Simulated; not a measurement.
**Pulling the pair apart**

The pair of C₂H₄ (SMILES C=C, atoms 1–6) and CH₃F (SMILES CF, atoms 7–11), both closed shells, in one local arrangement (a lower one may exist), relaxed at PBE0-D4/def2-TZVP:

```
atom    x (Å)    y (Å)    z (Å)
  C1   0.6447   0.2911  -1.6562
  C2  -0.5838  -0.2001  -1.6896
  H3   1.3731  -0.0666  -0.9364
  H4   0.9698   1.0628  -2.3460
  H5  -1.3179   0.1470  -2.4091
  H6  -0.8978  -0.9745  -0.9981
  C7  -0.0599   0.0017   2.0342
  F8   0.4199  -1.1470   1.4397
  H9   0.7145   0.4125   2.6858
 H10  -0.9463  -0.2481   2.6217
 H11  -0.3161   0.7212   1.2542
```

CH₃F is shifted rigidly along the line between the mean atom positions of the two fragments (negative: closer). Counterpoise interaction energies in kcal/mol. Computed with an electronic-structure code (basis: def2-TZVPPD); correlated methods freeze the cores.

```csv
shift (Å),r2SCAN-D4,PBE-D4,HF
-0.38,-0.94,-0.75,2.36
-0.19,-1.55,-1.51,0.86
0.00,-1.64,-1.72,0.11
0.19,-1.51,-1.66,-0.24
0.45,-1.22,-1.41,-0.40
0.94,-0.73,-0.88,-0.37
1.88,-0.27,-0.30,-0.19
3.77,-0.06,-0.05,-0.05
```

Question: What does CCSD(T) give at these shifts? (To be estimated.)

Answer: Computed: -0.52, -1.25, -1.44, -1.38, -1.15, -0.72, -0.28, -0.06 kcal/mol. For zero shift, CCSD(T) at an estimated basis limit (MP2 extrapolated from triple and quadruple zeta, plus CCSD(T) − MP2 in triple zeta) gives -1.61 kcal/mol. These are counterpoise interaction energies, counted from the two frozen fragments.

The T1 diagnostic stays at or below 0.011.

For scale, one of the runs: CCSD(T)/def2-TZVPPD, 270 basis functions, launched by `dft run in.yaml --threads 4 --pin off --events-out ev --progress --plain --max-ram 9574MiB`. Hardware: 4 CPU threads of an Arm Neoverse V2, shared host. Wall time 2.8 min; peak host memory 7.3 GiB.
